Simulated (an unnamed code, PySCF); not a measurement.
Complex: H2O (SMILES O) (first 3 atoms) with CH4 (SMILES C); geometry from B3LYP-D3(BJ)/def2-TZVP, rigid monomers moved along the line of their centres of mass till H3···C4 is 2.49 Å.
(charge 0, multiplicity 1):
| atom | x (Å) | y (Å) | z (Å) |
|---|---|---|---|
| O | -0.1179 | 0.4764 | -0.5500 |
| H | 0.7118 | 0.0254 | -0.3627 |
| H | -0.4437 | 0.7588 | 0.3109 |
| C | -0.0178 | -0.0664 | 2.6185 |
| H | 0.9903 | 0.2476 | 2.3496 |
| H | -0.6814 | 0.7984 | 2.6187 |
| H | -0.3785 | -0.8075 | 1.9064 |
| H | -0.0034 | -0.5024 | 3.6160 |

Counterpoise-corrected where a basis set is named; no monomer relaxation.

Correlated levels freeze the cores. CBS: X⁻³ extrapolation of the correlation energy, Hartree–Fock from the larger set.

The values were computed with the unnamed code with Gaussian orbitals; PySCF for the dispersion terms.

PBE/def2-TZVPPD gives 0.15 kcal/mol for the interaction energy.

Q: Where do these levels fall relative to PBE: PBE-D3(BJ)/def2-TZVPPD, r2SCAN/def2-TZVPPD, B3LYP/def2-TZVPPD, wB97M-V/def2-TZVPPD, MP2/CBS(aug-cc-pVDZ, aug-cc-pVTZ), CCSD(T)/CBS(aug-cc-pVDZ, aug-cc-pVTZ).

A: PBE-D3(BJ)/def2-TZVPPD -0.69; r2SCAN/def2-TZVPPD -0.55; B3LYP/def2-TZVPPD 0.68; wB97M-V/def2-TZVPPD -0.42; MP2/CBS(aug-cc-pVDZ, aug-cc-pVTZ) -0.36; CCSD(T)/CBS(aug-cc-pVDZ, aug-cc-pVTZ) -0.52 kcal/mol. 1 of 6 lie above PBE; the widest gap is to PBE-D3(BJ)/def2-TZVPPD.
